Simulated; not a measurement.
Program: an electronic-structure code.

Input file:

```yaml
crystal:
  periodic: [false, false, false]
  atoms:
    - { symbol: Si, position_ang: [0.0, 0.0, 0.0] }
    - { symbol: O, position_ang: [0.0, 0.0, 2.03] }
    - { symbol: H, position_ang: [-0.9095, -0.2814, 2.3671] }
    - { symbol: H, position_ang: [1.3768, 0.0, -0.4862] }
    - { symbol: H, position_ang: [-0.6877, 1.1914, -0.4862] }
    - { symbol: H, position_ang: [-0.6877, -1.1914, -0.4862] }
    - { symbol: Si, position_ang: [1.3153, -1.9973, 0.7946] }
    - { symbol: H, position_ang: [0.4966, -3.1999, 0.6724] }
    - { symbol: H, position_ang: [2.5185, -2.1437, -0.0193] }
    - { symbol: H, position_ang: [1.6939, -1.807, 2.1918] }
    - { symbol: H, position_ang: [0.6714, -1.0196, 1.9036] }
basis:
  gaussian: { orbitals: "6-31G*" }
hamiltonian:
  xc: pbe0
neb:
  order_check: false
  images: 5
  f_tol: 0.05
  max_iterations: 60
  final_atoms:
    - { symbol: Si, position_ang: [0.0, 0.0, 0.0] }
    - { symbol: O, position_ang: [0.0, 0.0, 2.03] }
    - { symbol: H, position_ang: [-0.9095, -0.2814, 2.3671] }
    - { symbol: H, position_ang: [1.3768, 0.0, -0.4862] }
    - { symbol: H, position_ang: [-0.6877, 1.1914, -0.4862] }
    - { symbol: H, position_ang: [-0.6877, -1.1914, -0.4862] }
    - { symbol: Si, position_ang: [1.3153, -1.9973, 0.7946] }
    - { symbol: H, position_ang: [0.4966, -3.1999, 0.6724] }
    - { symbol: H, position_ang: [2.5185, -2.1437, -0.0193] }
    - { symbol: H, position_ang: [1.6939, -1.807, 2.1918] }
    - { symbol: H, position_ang: [0.6714, -1.0196, 1.9036] }
  initial_path:
    images:
      - { positions_ang: [[0.0, 0.0, 0.0], [0.0, 0.0, 2.03], [-0.9095, -0.2814, 2.3671], [1.3768, 0.0, -0.4862], [-0.6877, 1.1914, -0.4862], [-0.6877, -1.1914, -0.4862], [1.3153, -1.9973, 0.7946], [0.4966, -3.1999, 0.6724], [2.5185, -2.1437, -0.0193], [1.6939, -1.807, 2.1918], [0.6714, -1.0196, 1.9036]] }
      - { positions_ang: [[0.0, 0.0, 0.0], [0.0, 0.0, 2.03], [-0.9095, -0.2814, 2.3671], [1.3768, 0.0, -0.4862], [-0.6877, 1.1914, -0.4862], [-0.6877, -1.1914, -0.4862], [1.3153, -1.9973, 0.7946], [0.4966, -3.1999, 0.6724], [2.5185, -2.1437, -0.0193], [1.6939, -1.807, 2.1918], [0.6714, -1.0196, 1.9036]] }
      - { positions_ang: [[0.0, 0.0, 0.0], [0.0, 0.0, 2.03], [-0.9095, -0.2814, 2.3671], [1.3768, 0.0, -0.4862], [-0.6877, 1.1914, -0.4862], [-0.6877, -1.1914, -0.4862], [1.3153, -1.9973, 0.7946], [0.4966, -3.1999, 0.6724], [2.5185, -2.1437, -0.0193], [1.6939, -1.807, 2.1918], [0.6714, -1.0196, 1.9036]] }
      - { positions_ang: [[0.0, 0.0, 0.0], [0.0, 0.0, 2.03], [-0.9095, -0.2814, 2.3671], [1.3768, 0.0, -0.4862], [-0.6877, 1.1914, -0.4862], [-0.6877, -1.1914, -0.4862], [1.3153, -1.9973, 0.7946], [0.4966, -3.1999, 0.6724], [2.5185, -2.1437, -0.0193], [1.6939, -1.807, 2.1918], [0.6714, -1.0196, 1.9036]] }
      - { positions_ang: [[0.0, 0.0, 0.0], [0.0, 0.0, 2.03], [-0.9095, -0.2814, 2.3671], [1.3768, 0.0, -0.4862], [-0.6877, 1.1914, -0.4862], [-0.6877, -1.1914, -0.4862], [1.3153, -1.9973, 0.7946], [0.4966, -3.1999, 0.6724], [2.5185, -2.1437, -0.0193], [1.6939, -1.807, 2.1918], [0.6714, -1.0196, 1.9036]] }
      - { positions_ang: [[0.0, 0.0, 0.0], [0.0, 0.0, 2.03], [-0.9095, -0.2814, 2.3671], [1.3768, 0.0, -0.4862], [-0.6877, 1.1914, -0.4862], [-0.6877, -1.1914, -0.4862], [1.3153, -1.9973, 0.7946], [0.4966, -3.1999, 0.6724], [2.5185, -2.1437, -0.0193], [1.6939, -1.807, 2.1918], [0.6714, -1.0196, 1.9036]] }
      - { positions_ang: [[0.0, 0.0, 0.0], [0.0, 0.0, 2.03], [-0.9095, -0.2814, 2.3671], [1.3768, 0.0, -0.4862], [-0.6877, 1.1914, -0.4862], [-0.6877, -1.1914, -0.4862], [1.3153, -1.9973, 0.7946], [0.4966, -3.1999, 0.6724], [2.5185, -2.1437, -0.0193], [1.6939, -1.807, 2.1918], [0.6714, -1.0196, 1.9036]] }
```

Command:

```bash
$ dft run input.yaml --threads 1 --pin off --max-ram 2048MiB --backend cpu --events-out ev --progress --plain --runs-dir out
```

Question: What happens?

Answer: The input was rejected before any iteration.

```
Error: invalid value for `neb.final_atoms`: is identical to crystal.atoms — the two endpoints must differ for a path to exist
```
